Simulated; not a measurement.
Born–Oppenheimer molecular dynamics of BFH3N (6 atoms, charge 0, multiplicity 1). It starts from a relaxed structure.

Theory: RKS BHLYP/6-31G.

```json
{
  "ensemble": "NVT, Langevin thermostat",
  "time step": "0.5 fs",
  "steps asked": "250",
  "set temperature": "300 K",
  "friction": "0.005 /fs",
  "seed": "621671"
}
```

Frames 0.5 fs apart, positions in Å.

Velocities at 80 fs (Å/ps):

```
B 1.35 -5.68 1.65
N -4.64 -3.49 -0.69
H 25.28 -12.10 -8.30
H -13.40 23.86 6.20
H -18.89 4.42 -4.29
F -3.23 3.66 -3.28
```

```xyz
6
Properties=species:S:1:pos:R:3 time_fs=80 energy_less_start_eV=0.146 T=240
B -0.116 0.052 0.033
N -0.129 -0.093 1.440
H -0.876 -0.655 1.842
H 0.702 -0.024 2.024
H 0.807 0.498 -0.527
F -1.256 -0.288 -0.730
6
Properties=species:S:1:pos:R:3 time_fs=80.5 energy_less_start_eV=0.143 T=230
B -0.115 0.049 0.034
N -0.131 -0.095 1.440
H -0.863 -0.661 1.837
H 0.694 -0.012 2.026
H 0.798 0.499 -0.530
F -1.257 -0.287 -0.731
6
Properties=species:S:1:pos:R:3 time_fs=81 energy_less_start_eV=0.145 T=233
B -0.115 0.046 0.035
N -0.134 -0.097 1.439
H -0.850 -0.666 1.834
H 0.685 -0.001 2.027
H 0.790 0.501 -0.532
F -1.259 -0.285 -0.732
6
Properties=species:S:1:pos:R:3 time_fs=81.5 energy_less_start_eV=0.150 T=237
B -0.115 0.043 0.036
N -0.136 -0.099 1.439
H -0.839 -0.671 1.831
H 0.676 0.012 2.027
H 0.783 0.503 -0.535
F -1.260 -0.283 -0.734
6
Properties=species:S:1:pos:R:3 time_fs=82 energy_less_start_eV=0.157 T=224
B -0.115 0.039 0.037
N -0.137 -0.101 1.439
H -0.829 -0.677 1.830
H 0.666 0.025 2.026
H 0.777 0.505 -0.539
F -1.262 -0.280 -0.735
6
Properties=species:S:1:pos:R:3 time_fs=82.5 energy_less_start_eV=0.161 T=205
B -0.115 0.036 0.038
N -0.139 -0.103 1.438
H -0.822 -0.684 1.831
H 0.658 0.038 2.025
H 0.773 0.507 -0.543
F -1.263 -0.278 -0.736
6
Properties=species:S:1:pos:R:3 time_fs=83 energy_less_start_eV=0.160 T=196
B -0.116 0.033 0.039
N -0.141 -0.105 1.438
H -0.818 -0.691 1.834
H 0.649 0.052 2.023
H 0.770 0.510 -0.548
F -1.265 -0.276 -0.737
6
Properties=species:S:1:pos:R:3 time_fs=83.5 energy_less_start_eV=0.155 T=194
B -0.116 0.030 0.041
N -0.142 -0.107 1.437
H -0.817 -0.700 1.838
H 0.641 0.066 2.022
H 0.769 0.512 -0.553
F -1.266 -0.273 -0.737
6
Properties=species:S:1:pos:R:3 time_fs=84 energy_less_start_eV=0.149 T=205
B -0.117 0.027 0.042
N -0.143 -0.109 1.436
H -0.817 -0.709 1.844
H 0.634 0.080 2.021
H 0.769 0.515 -0.558
F -1.267 -0.271 -0.737
6
Properties=species:S:1:pos:R:3 time_fs=84.5 energy_less_start_eV=0.144 T=210
B -0.119 0.025 0.043
N -0.145 -0.111 1.435
H -0.818 -0.719 1.850
H 0.628 0.096 2.019
H 0.771 0.518 -0.562
F -1.268 -0.269 -0.737
6
Properties=species:S:1:pos:R:3 time_fs=85 energy_less_start_eV=0.141 T=213
B -0.121 0.022 0.044
N -0.146 -0.114 1.433
H -0.821 -0.728 1.857
H 0.624 0.112 2.018
H 0.773 0.521 -0.567
F -1.268 -0.266 -0.737
6
Properties=species:S:1:pos:R:3 time_fs=85.5 energy_less_start_eV=0.143 T=207
B -0.123 0.020 0.045
N -0.147 -0.116 1.432
H -0.825 -0.736 1.864
H 0.621 0.128 2.018
H 0.773 0.523 -0.571
F -1.268 -0.264 -0.736
```

Of the whole run (125 fs, mean temperature of the second half 253 K): The mean temperature of the second half is 16 % below the set value. A run of 0.12 ps of so small a system gives no equilibrium averages. Limits of this set-up: no polarisation functions.

Run time: 3.4 min on 1 thread of Arm Neoverse V1 (shared host), peak memory 0.076 GiB.
